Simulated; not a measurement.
**MgCl2 (SMILES [Cl][Mg][Cl]) at wB97M-V/STO-3G**

Aim: the energy change on altering one bond length of MgCl2 at wB97M-V/STO-3G, from 2 runs. 

The calculation is run with an electronic-structure code.

46 further runs of the same task are left out: 11 that didn't finish, 35 set aside as unsound or not needed.

**1. Starting point**

MgCl2 has 3 atoms, charge 0, and is taken as a singlet. SMILES: `[Cl][Mg][Cl]`. The shape is that of a PBE0-D4/def2-TZVP optimisation.

Bond lengths: Cl1–Mg2 2.169 Å, Mg2–Cl3 2.169 Å. Angles: Cl1–Mg2–Cl3 179.9°.

**2. The energy at wB97M-V/STO-3G**

Contents of molecule.yaml:

```yaml
crystal:
  periodic: [false, false, false]
  atoms:
    - symbol: Cl
      position_ang: [0.464200, 2.042800, 0.469200]
    - symbol: Mg
      position_ang: [-0.005100, -0.021200, -0.004700]
    - symbol: Cl
      position_ang: [-0.470100, -2.086400, -0.477600]
basis:
  gaussian:
    orbitals: STO-3G
accuracy: high
hamiltonian:
  xc: {name: wB97M-V}
```

Launch:

```bash
dft run molecule.yaml --threads 1 --pin off --max-ram 2610MiB --events-out events.jsonl --progress --plain --runs-dir runs
```

What it wrote:

```text
Warning: RAYON_NUM_THREADS=1 ignored (pool sized by the plan → 1); use --threads N
Functional definition: wB97M-V
  name "wB97M-V"
  parameter omega = 0.3/bohr
  parameter cx = 0.15
  parameter cx01 = 1.007
  parameter cx10 = 0.259
  parameter css00 = 0.443
  parameter css04 = -1.437
  parameter css10 = -4.535
  parameter css20 = -3.390
  parameter css43 = 4.278
  parameter cos00 = 1.000
  parameter cos10 = 1.358
  parameter cos20 = 2.924
  parameter cos21 = -8.812
  parameter cos60 = -1.390
  parameter cos61 = 9.142
  parameter b = 6.0
  parameter c = 0.01
  gx(w, u) = 1 - cx + cx01*u + cx10*w
  gss(w, u) = css00 + css04*u^4 + css10*w + css20*w^2 + css43*w^4*u^3
  gos(w, u) = cos00 + cos10*w + (cos20 + cos21*u)*w^2 + (cos60 + cos61*u)*w^6
  exchange = spin_sum(e_x_unif_sr(omega)*gx(b97_w, b97_u_x)) + cx*exact_x_sr(omega) + exact_x_lr(omega)
  correlation = spin_sum(e_c_pw_mod_same_spin*gss(b97_w, b97_u_same))
      + integral(e_c_pw_mod_opposite_spin*gos(b97_w_opposite, b97_u_opposite)) + vv10(b, c)
460 factors; integrals over basis functions are off by at most 5.3e-9 eV
155 factors; integrals over basis functions are off by at most 8.8e-10 eV
mean field evaluation 1: about -30155.5084 eV, gradient 2.2e1 eV
mean field evaluation 2: about -30157.3039 eV, gradient 7.7e0 eV
mean field evaluation 4: about -30157.4339 eV, gradient 4.4e-1 eV
mean field evaluation 8: about -30157.4695 eV, gradient 1.5e-2 eV
mean field evaluation 16: about -30157.4695 eV, gradient 2.1e-8 eV
mean field -30157.46945829 eV, -1108.2665611253 hartree, gradient 2.2e-8 eV, S^2 0.000000; 0 other end points of the search recorded, 0 dependent functions left out
reference -30157.46946032 eV, -1108.2665611999 hartree; 23, 23 occupied and 4, 4 virtual orbitals, 460 factors
Total energy: -30157.46946032 eV, -1108.2665611999 hartree
```

Wall time 26 s (1 thread of Arm Neoverse V1, shared host); peak memory 0.31 GiB.

**3. The distorted shape**

Contents of in.yaml:

```yaml
basis:
  gaussian: {orbitals: STO-3G}
crystal:
  periodic: [false, false, false]
  atoms:
    - symbol: Cl
      position_ang: [0.581535, 2.558844, 0.587685]
    - symbol: Mg
      position_ang: [-0.005100, -0.021200, -0.004700]
    - symbol: Cl
      position_ang: [-0.470100, -2.086400, -0.477600]
magnetization: {spin_polarized: false}
hamiltonian: {xc: {name: wB97M-V}}
accuracy: high
```

Launch:

```bash
dft run in.yaml --threads 1 --pin off --max-ram 2610MiB --events-out events.jsonl --progress --plain --runs-dir runs
```

What it wrote, cut to the lines that bear on the results:

```text
Warning: RAYON_NUM_THREADS=1 ignored (pool sized by the plan → 1); use --threads N
[... 2 set-up lines as earlier in the session ...]
[...]
  gx(w, u) = 1 - cx + cx01*u + cx10*w
  gss(w, u) = css00 + css04*u^4 + css10*w + css20*w^2 + css43*w^4*u^3
  gos(w, u) = cos00 + cos10*w + (cos20 + cos21*u)*w^2 + (cos60 + cos61*u)*w^6
[...]
      + integral(e_c_pw_mod_opposite_spin*gos(b97_w_opposite, b97_u_opposite)) + vv10(b, c)
448 factors; integrals over basis functions are off by at most 4.0e-8 eV
157 factors; integrals over basis functions are off by at most 1.3e-9 eV
[...]
mean field -30155.47992634 eV, -1108.1934471745 hartree, gradient 3.7e-8 eV, S^2 0.000000; 0 other end points of the search recorded, 0 dependent functions left out
reference -30155.47992845 eV, -1108.1934472522 hartree; 23, 23 occupied and 4, 4 virtual orbitals, 448 factors
Total energy: -30155.47992845 eV, -1108.1934472522 hartree
```

Run time: 28 s. Hardware: 1 thread of Arm Neoverse V1, shared host; peak memory 0.31 GiB.

**4. What came out**

At wB97M-V/STO-3G:

```
                                                           quantity           value
                                          first shape: total energy  -1108.26656 Eh
                                      distorted shape: total energy  -1108.19345 Eh
energy change with the Cl1–Mg2 bond stretched from 2.169 to 2.711 Å        1.990 eV
```

What this shows: With the Cl1–Mg2 bond stretched from 2.169 to 2.711 Å the energy rises by 1.99 eV (46 kcal/mol). The first shape isn't relaxed at this level, so the change isn't measured from a minimum. The minimal basis adds a large error of its own.
